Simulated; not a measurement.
## Anti-La2O3-type Mg3Sb2

All values below come from G0W0@HSE06 (plane waves, hard PAW, contour deformation, complete-basis limit).

Run with largest k mesh 6×6×2 (not extrapolated in the mesh).

Cell: measured lattice: a = 4.562 Å, b = 4.562 Å, c = 7.229 Å, α = 90.00°, β = 90.00°, γ = 120.00°.

- band gap: 1.00 eV

Note: GW on a hybrid start was not checked against another program; cell and atoms aren't relaxed at this level; the gap holds a correction of +0.23 eV to the complete basis.

Spin–orbit coupling is not included; with these elements it can move the gap by several tenths of an eV or more.

Computed values are for the static lattice.

The program is a code for electronic structure.
